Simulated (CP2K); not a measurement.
**C2H2F2 (SMILES C=C(F)F): MP2/aug-cc-pVDZ**

What is the energy change on altering one bond length of C2H2F2 at MP2/aug-cc-pVDZ? 

The calculation is run with CP2K 2026.2.

### 1 The structure to begin with

The species is C2H2F2 (6 atoms), meant as a singlet with charge 0. SMILES: `C=C(F)F`. The coordinates come from a PBE0-D4/def2-TZVP relaxation.

Bond lengths: C1–C2 1.315 Å, C2–F3 1.313 Å, C2–F4 1.313 Å, C1–H5 1.079 Å, C1–H6 1.079 Å. Angles: C1–C2–F3 125.2°, C1–C2–F4 125.2°, F3–C2–F4 109.6°, C2–C1–H5 119.7°, C2–C1–H6 119.7°, H5–C1–H6 120.6°.

### 2 A single-point energy at MP2/aug-cc-pVDZ

run.inp reads:

```
&GLOBAL
  PROJECT run
  RUN_TYPE ENERGY
  PRINT_LEVEL MEDIUM
&END GLOBAL

&FORCE_EVAL
  METHOD QS
  &DFT
    BASIS_SET_FILE_NAME ./aug_cc_pvdz.basis
    POTENTIAL_FILE_NAME POTENTIAL
    &QS
      METHOD GAPW
      EPS_DEFAULT 1.0E-10
    &END QS
    &MGRID
      CUTOFF 280
      REL_CUTOFF 50
      NGRIDS 4
    &END MGRID
    # isolated system
    &POISSON
      PERIODIC NONE
      POISSON_SOLVER MULTIPOLE
    &END POISSON
    # SCF settings
    &SCF
      SCF_GUESS ATOMIC
      EPS_SCF 1.0E-07
      MAX_SCF 150
      ADDED_MOS 5
      &DIAGONALIZATION
        ALGORITHM STANDARD
      &END DIAGONALIZATION
      &MIXING
        METHOD DIRECT_P_MIXING
        ALPHA 0.4
      &END MIXING
    &END SCF
    &XC
      &XC_FUNCTIONAL NONE
      &END XC_FUNCTIONAL
      &HF
        FRACTION 1
        &SCREENING
          EPS_SCHWARZ 1.0E-10
        &END SCREENING
        &MEMORY
          MAX_MEMORY 1050
        &END MEMORY
      &END HF
      # correlation from orbitals
      &WF_CORRELATION
        &MP2
          METHOD DIRECT_CANONICAL
        &END MP2
        MEMORY 900
      &END WF_CORRELATION
    &END XC
    # extra output
    &PRINT
      &MOMENTS
        PERIODIC F
        REFERENCE COM
        MAX_MOMENT 1
      &END MOMENTS
      &MO ON
        ENERGIES T
        OCCUPATION_NUMBERS T
        NDIGITS 6
        &EACH
          QS_SCF 0
        &END EACH
        ADD_LAST NUMERIC
      &END MO
      &LOWDIN ON
      &END LOWDIN
      &HIRSHFELD OFF
      &END HIRSHFELD
    &END PRINT
  &END DFT
  # structure
  &SUBSYS
    &CELL
      ABC 10.3 11.3 11.7
      PERIODIC NONE
    &END CELL
    &COORD
      C     -0.115900     0.471000    -0.544400
      C      0.105000    -0.394600     0.420100
      F     -0.454900    -0.363600     1.607600
      F      0.919200    -1.422100     0.343000
      H      0.394200     0.360600    -1.488400
      H     -0.805600     1.284800    -0.384200
    &END COORD
    &TOPOLOGY
      &CENTER_COORDINATES
      &END CENTER_COORDINATES
    &END TOPOLOGY
    &KIND C
      BASIS_SET aug-cc-pVDZ
      POTENTIAL ALL
      LEBEDEV_GRID 194
      RADIAL_GRID 100
    &END KIND
    &KIND F
      BASIS_SET aug-cc-pVDZ
      POTENTIAL ALL
      LEBEDEV_GRID 194
      RADIAL_GRID 100
    &END KIND
    &KIND H
      BASIS_SET aug-cc-pVDZ
      POTENTIAL ALL
      LEBEDEV_GRID 194
      RADIAL_GRID 100
    &END KIND
  &END SUBSYS
&END FORCE_EVAL
```

The run is started by

```
$ OMP_NUM_THREADS=1 cp2k.psmp -i run.inp > run.out 2>&1
```

The program printed:

```text
CP2K| version string:                                       CP2K version 2026.2
[...]
 GLOBAL| Method name                                                        CP2K
[...]
 GLOBAL| Run type                                                         ENERGY
[...]
 DFT| Spin restricted Kohn-Sham (RKS) calculation                            RKS
 DFT| Multiplicity                                                             1
[...]
 DFT| Charge                                                                   0
[...]
 QS| Method:                                                                GAPW
[...]
 QS| Density cutoff [a.u.]:                                                140.0
[...]
 QS| Relative density cutoff [a.u.]:                                        25.0
[...]
                             - Atoms:                                          6
[...]
                             - Spherical basis functions:                    110
[...]
 Number of electrons:                                                         32
[...]
     1 P_Mix/Diag. 0.40E+00    6.3     0.83172935      -276.8006238072 -2.77E+02
[...]
    19 DIIS/Diag.  0.83E-07    0.6     0.00000009      -275.7765096737  0.00E+00
  *** SCF run converged in    19 steps ***
[...]
  Overlap energy of the core charge distribution:               0.00000931008690
  Self energy of the core charge distribution:               -270.17322052543756
  Core Hamiltonian energy:                                    -23.27517481716596
  Hartree energy:                                              64.64437673114375
  Exchange-correlation energy:                                  0.00000000000000
  Hartree-Fock Exchange energy:                               -31.21341245432512
[...]
                     Mulliken Population Analysis
 #  Atom  Element  Kind  Atomic population                           Net charge
       1     C        1          5.757477                              0.242523
       2     C        1          4.639338                              1.360662
       3     F        2          9.583961                             -0.583961
       4     F        2          9.583884                             -0.583884
       5     H        3          1.217768                             -0.217768
       6     H        3          1.217571                             -0.217571
 # Total charge                             32.000000                 -0.000000
[...]
  Dipole moment [Debye]
    X= -0.2526849E+00 Y=  0.9881022E+00 Z= -0.1101658E+01  Total=      1.5012812
[...]
 ENERGY| Total FORCE_EVAL ( QS ) energy [hartree]           -276.460144968793145
[...]
```

It took 26 s on 1 thread of Arm Neoverse V1, shared host; peak memory 0.73 GiB.

### 3 The distorted shape

molecule.xyz reads:

```xyz
6

C      0.052064     0.461700    -0.900636
C      0.272964    -0.403900     0.063864
F     -0.454900    -0.363600     1.607600
F      1.087164    -1.431400    -0.013236
H      0.562164     0.351300    -1.844636
H     -0.637636     1.275500    -0.740436
```

mol.inp reads:

```
&GLOBAL
   PROJECT_NAME mol
   RUN_TYPE ENERGY
   PRINT_LEVEL MEDIUM
&END GLOBAL

&FORCE_EVAL
   METHOD QS
   &DFT
      BASIS_SET_FILE_NAME ./aug_cc_pvdz.basis
      POTENTIAL_FILE_NAME POTENTIAL
      &QS
         METHOD GAPW
         EPS_DEFAULT 1.0E-10
      &END QS
      &MGRID
         CUTOFF 280
         REL_CUTOFF 50
         NGRIDS 4
      &END MGRID
      &POISSON
         PERIODIC NONE
         POISSON_SOLVER MULTIPOLE
      &END POISSON
      &SCF
         SCF_GUESS ATOMIC
         EPS_SCF 1.0E-07
         MAX_SCF 150
         ADDED_MOS 10
         &DIAGONALIZATION
            ALGORITHM STANDARD
         &END DIAGONALIZATION
         &MIXING
            METHOD DIRECT_P_MIXING
            ALPHA 0.4
         &END MIXING
      &END SCF
      &XC
         &XC_FUNCTIONAL NONE
         &END XC_FUNCTIONAL
         &HF
            FRACTION 1
            &SCREENING
               EPS_SCHWARZ 1.0E-10
            &END SCREENING
            &MEMORY
               MAX_MEMORY 1050
            &END MEMORY
         &END HF
         &WF_CORRELATION
            &MP2
               METHOD DIRECT_CANONICAL
            &END MP2
            MEMORY 900
         &END WF_CORRELATION
      &END XC
      &PRINT
         &MOMENTS
            PERIODIC F
            REFERENCE COM
            MAX_MOMENT 1
         &END MOMENTS
         &MO ON
            ENERGIES T
            OCCUPATION_NUMBERS T
            NDIGITS 6
            &EACH
               QS_SCF 0
            &END EACH
            ADD_LAST NUMERIC
         &END MO
         &LOWDIN ON
         &END LOWDIN
         &HIRSHFELD OFF
         &END HIRSHFELD
      &END PRINT
   &END DFT
   &SUBSYS
      &CELL
         ABC 10.3 11.3 12.1
         PERIODIC NONE
      &END CELL
      &TOPOLOGY
         COORD_FILE_NAME molecule.xyz
         COORD_FILE_FORMAT XYZ
         &CENTER_COORDINATES
         &END CENTER_COORDINATES
      &END TOPOLOGY
      &KIND C
         BASIS_SET aug-cc-pVDZ
         POTENTIAL ALL
         LEBEDEV_GRID 194
         RADIAL_GRID 100
      &END KIND
      &KIND F
         BASIS_SET aug-cc-pVDZ
         POTENTIAL ALL
         LEBEDEV_GRID 194
         RADIAL_GRID 100
      &END KIND
      &KIND H
         BASIS_SET aug-cc-pVDZ
         POTENTIAL ALL
         LEBEDEV_GRID 194
         RADIAL_GRID 100
      &END KIND
   &END SUBSYS
&END FORCE_EVAL
```

The run is started by

```
$ OMP_NUM_THREADS=1 cp2k.psmp -i mol.inp > mol.out 2>&1
```

The program printed:

```text
CP2K| version string:                                       CP2K version 2026.2
[...]
 GLOBAL| Method name                                                        CP2K
[...]
 GLOBAL| Run type                                                         ENERGY
[...]
 DFT| Spin restricted Kohn-Sham (RKS) calculation                            RKS
 DFT| Multiplicity                                                             1
[...]
 DFT| Charge                                                                   0
[...]
 QS| Method:                                                                GAPW
[...]
 QS| Density cutoff [a.u.]:                                                140.0
[...]
 QS| Relative density cutoff [a.u.]:                                        25.0
[...]
                             - Atoms:                                          6
[...]
                             - Spherical basis functions:                    110
[...]
 Number of electrons:                                                         32
[...]
     1 P_Mix/Diag. 0.40E+00    6.2     0.78719979      -276.2253304604 -2.76E+02
[...]
    22 DIIS/Diag.  0.63E-07    0.6     0.00000007      -275.7027023210  2.27E-13
  *** SCF run converged in    22 steps ***
[...]
  Overlap energy of the core charge distribution:               0.00000927417623
  Self energy of the core charge distribution:               -270.17322052543756
  Core Hamiltonian energy:                                    -23.84406376362994
  Hartree energy:                                              65.27903230120100
  Exchange-correlation energy:                                  0.00000000000000
  Hartree-Fock Exchange energy:                               -31.02991375313331
[...]
                     Mulliken Population Analysis
 #  Atom  Element  Kind  Atomic population                           Net charge
       1     C        1          5.517642                              0.482358
       2     C        1          5.008319                              0.991681
       3     F        2          9.610732                             -0.610732
       4     F        2          9.554551                             -0.554551
       5     H        3          1.176238                             -0.176238
       6     H        3          1.132518                             -0.132518
 # Total charge                             32.000000                  0.000000
[...]
  Dipole moment [Debye]
    X=  0.4781347E+00 Y=  0.1258466E+01 Z= -0.3164832E+01  Total=      3.4392604
[...]
 ENERGY| Total FORCE_EVAL ( QS ) energy [hartree]           -276.408741064697665
[...]
```

It took 27 s on 1 thread of Arm Neoverse V1, shared host; peak memory 0.74 GiB.

### 4 Summary of results

Level: MP2/aug-cc-pVDZ.

| quantity | value |
| --- | --- |
| first shape: total energy | -276.46014 Eh |
| first shape: dipole moment (of the density that the program reports) | 1.50 D |
| first shape: HOMO energy (Hartree–Fock orbitals) | -10.70 eV |
| first shape: LUMO energy (Hartree–Fock orbitals) | 1.04 eV |
| first shape: HOMO–LUMO gap (Hartree–Fock orbitals) | 11.74 eV |
| first shape: correlation energy | -683.6 mEh |
| distorted shape: total energy | -276.40874 Eh |
| distorted shape: dipole moment (of the density that the program reports) | 3.44 D |
| distorted shape: HOMO energy (Hartree–Fock orbitals) | -11.75 eV |
| distorted shape: LUMO energy (Hartree–Fock orbitals) | 0.88 eV |
| distorted shape: HOMO–LUMO gap (Hartree–Fock orbitals) | 12.63 eV |
| distorted shape: correlation energy | -706.0 mEh |
| energy change with the C2–F3 bond stretched from 1.313 to 1.707 Å | 1.399 eV |

In words: With the C2–F3 bond stretched from 1.313 to 1.707 Å the energy rises by 1.40 eV (32 kcal/mol). The first shape isn't relaxed at this level, so the change isn't measured from a minimum.
